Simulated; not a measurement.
System: N2, charge 0, singlet. N2 (molecular nitrogen, SMILES N#N).
B3LYP-D3(BJ)/def2-TZVP minimum from the program:
```xyz
2

N      0.0000     0.0000    -0.5454
N      0.0000     0.0000     0.5454
```
Charge 0, spin multiplicity 1.

Total energies in hartree. Radicals and triplets start from unrestricted determinants; spin-orbit coupling is neglected. Correlated methods leave the cores frozen. No relativity.

```tsv
species	HF/cc-pVTZ	CCSD(T)/cc-pVTZ	HF/cc-pVQZ	CCSD(T)/cc-pVQZ	CCSDT(Q)/cc-pVQZ
1: N2 (SMILES N#N)	-108.98466	-109.37349	-108.99234	-109.40415	-109.40563
2: N (quartet)	-54.40069	-54.51471	-54.40372	-54.52482	-54.52521
```

**Question.** Work out the enthalpy of formation at 298 K (by atomisation, with harmonic B3LYP-D3(BJ) thermal terms and the atoms' measured values of the G2/97 table; no spin-orbit terms) in kcal/mol: take Hartree-Fock from cc-pVQZ, extrapolate the CCSD(T) correlation energy as X^-3 (X = 3, 4), and add CCSDT(Q) - CCSD(T) in cc-pVQZ. The further terms named in the bracket sum to +0.36423 hartree. 1 hartree = 627.51 kcal/mol.

**Answer.** 
Species 1: correlation (64·(-0.41181) - 27·(-0.38883))/37 = -0.42858; step -0.00148; E1 = -108.99234 + (-0.42858) + (-0.00148) = -109.42240
Species 2: correlation (64·(-0.12110) - 27·(-0.11402))/37 = -0.12627; step -0.00039; E2 = -54.40372 + (-0.12627) + (-0.00039) = -54.53038
+1·E1 -2·E2 +0.36423 = 0.00259 hartree = 1.6 kcal/mol. Reference: 0.0 kcal/mol by definition, since N2 gas is the standard state of nitrogen; the measured quantity being tested is the N atom's enthalpy of formation, that is, the N2 bond energy. The composite differs from the reference by +1.6 kcal/mol; core, relativistic and spin-orbit terms are not in it.
